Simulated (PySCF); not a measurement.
Isomers of C3H6O2, mass 74.037 u with the commonest isotopes. Computed with PBE0-D3(BJ)/def2-SVP geometry optimisation, gas phase in PySCF. One conformer each, none proved a minimum here; rigid rotors.

Task: Order these by dipole moment, largest first.
A. `[CH3:1][CH2:2][C:3](=[O:4])[OH:5]` with C1–C2–C3–O4 1°, C2–C3–O5–H 180° (propanoic acid)
B. `[OH:1][CH:2]1[CH2:3][O:4][CH2:5]1` with H–O1–C2–C3 50°, O1–C2–C3–O4 -131°, C2–C3–O4–C5 10°, C3–O4–C5–C2 -10°, O1–C2–C5–O4 131°
C. `[CH3:1][O:2][C@H:3]1[CH2:4][O:5]1` with C1–O2–C3–C4 -147°
D. `[CH3:1][O:2][C:3]([CH3:4])=[O:5]` with C1–O2–C3–C4 179°
E. `[CH3:1][O:2][CH2:3][CH:4]=[O:5]` with C1–O2–C3–C4 -76°, O2–C3–C4–O5 162° (methoxyacetaldehyde)

Result: E (1.93 D), D (1.80 D), A (1.52 D), C (1.28 D), B (0.78 D).

Task: Order these by rotational constant B, largest first.
A. `[CH3:1][CH2:2][O:3][CH:4]=[O:5]` with C1–C2–O3–C4 175°, C2–O3–C4–O5 0° (ethyl formate)
B. `[CH3:1][O:2][C@H:3]1[CH2:4][O:5]1` with C1–O2–C3–C4 -147°
C. `[OH:1][CH:2]1[CH2:3][O:4][CH2:5]1` with H–O1–C2–C3 50°, O1–C2–C3–O4 -131°, C2–C3–O4–C5 10°, C3–O4–C5–C2 -10°, O1–C2–C5–O4 131°
D. `[CH2:1]1[CH2:2][O:3][CH2:4][O:5]1` with O5–C1–C2–O3 -37°, C1–C2–O3–C4 28°, C2–O3–C4–O5 -9°, O3–C4–O5–C1 -15°
E. `[OH:1][CH2:2][C@H:3]1[CH2:4][O:5]1` with H–O1–C2–C3 56°, O1–C2–C3–C4 -137° (glycidol)
F. `[CH3:1][O:2][C:3]([CH3:4])=[O:5]` with C1–O2–C3–C4 179°
G. `[CH3:1][CH2:2][C:3](=[O:4])[OH:5]` with C1–C2–C3–O4 1°, C2–C3–O5–H 180° (propanoic acid)
H. `[CH3:1][O:2][CH2:3][CH:4]=[O:5]` with C1–O2–C3–C4 -76°, O2–C3–C4–O5 162°

Result: D (7741 MHz), C (4531 MHz), F (4207 MHz), G (3846 MHz), B (3670 MHz), E (3500 MHz), A (2917 MHz), H (2833 MHz).

Task: Order these by rotational constant C, smallest first.
A. `[CH3:1][O:2][C:3]([CH3:4])=[O:5]` with C1–O2–C3–C4 179° (methyl acetate)
B. `[CH2:1]1[CH2:2][O:3][CH2:4][O:5]1` with O5–C1–C2–O3 -37°, C1–C2–O3–C4 28°, C2–O3–C4–O5 -9°, O3–C4–O5–C1 -15°
C. `[CH3:1][O:2][C@H:3]1[CH2:4][O:5]1` with C1–O2–C3–C4 -147°
D. `[CH3:1][CH2:2][C:3](=[O:4])[OH:5]` with C1–C2–C3–O4 1°, C2–C3–O5–H 180° (propanoic acid)
E. `[OH:1][CH:2]1[CH2:3][O:4][CH2:5]1` with H–O1–C2–C3 50°, O1–C2–C3–O4 -131°, C2–C3–O4–C5 10°, C3–O4–C5–C2 -10°, O1–C2–C5–O4 131°
F. `[CH3:1][O:2][CH2:3][CH:4]=[O:5]` with C1–O2–C3–C4 -76°, O2–C3–C4–O5 162° (methoxyacetaldehyde)

Result: F (2604 MHz), D (2898 MHz), A (3105 MHz), C (3312 MHz), E (3652 MHz), B (4363 MHz).

```json
{"SMILES": "COCC=O", "point group": "C1", "Ia (u·Å²)": "35.31", "Ib (u·Å²)": "178.40", "Ic (u·Å²)": "194.07", "κ": "-0.96", "μa (D)": "1.92", "μb (D)": "0.21", "μc (D)": "0.14"}
{"SMILES": "CO[C@H]1CO1", "point group": "C1", "Ia (u·Å²)": "33.22", "Ib (u·Å²)": "137.69", "Ic (u·Å²)": "152.60", "κ": "-0.94", "μa (D)": "0.57", "μb (D)": "0.59", "μc (D)": "0.99"}
{"SMILES": "C1COCO1", "point group": "near C2", "Ia (u·Å²)": "64.20", "Ib (u·Å²)": "65.29", "Ic (u·Å²)": "115.84", "κ": "0.93", "μa (D)": "0.03", "μb (D)": "1.18", "μc (D)": "0.07"}
{"SMILES": "COC(C)=O", "point group": "near Cs", "Ia (u·Å²)": "49.00", "Ib (u·Å²)": "120.12", "Ic (u·Å²)": "162.77", "κ": "-0.69", "μa (D)": "0.41", "μb (D)": "1.75", "μc (D)": "0.03"}
{"SMILES": "OC1COC1", "point group": "Cs", "Ia (u·Å²)": "45.90", "Ib (u·Å²)": "111.54", "Ic (u·Å²)": "138.37", "κ": "-0.76", "μa (D)": "0.61", "μb (D)": "0.01", "μc (D)": "0.48"}
{"SMILES": "OC[C@H]1CO1", "point group": "C1", "Ia (u·Å²)": "36.12", "Ib (u·Å²)": "144.41", "Ic (u·Å²)": "161.27", "κ": "-0.93", "μa (D)": "1.34", "μb (D)": "1.39", "μc (D)": "0.18"}
{"SMILES": "CCC(=O)O", "point group": "Cs", "Ia (u·Å²)": "49.24", "Ib (u·Å²)": "131.41", "Ic (u·Å²)": "174.41", "κ": "-0.74", "μa (D)": "0.14", "μb (D)": "1.52", "μc (D)": "0.00"}
{"SMILES": "CCOC=O", "point group": "near Cs", "Ia (u·Å²)": "27.98", "Ib (u·Å²)": "173.23", "Ic (u·Å²)": "194.68", "κ": "-0.96", "μa (D)": "1.89", "μb (D)": "0.73", "μc (D)": "0.03"}
```

Run times: 8 timed runs behind this (PBE0-D3(BJ)/def2-SVP geometry optimisation; inputs of 11 atoms) needed 14 to 47 s of wall time each (median 24 s), on one thread (processor not recorded).
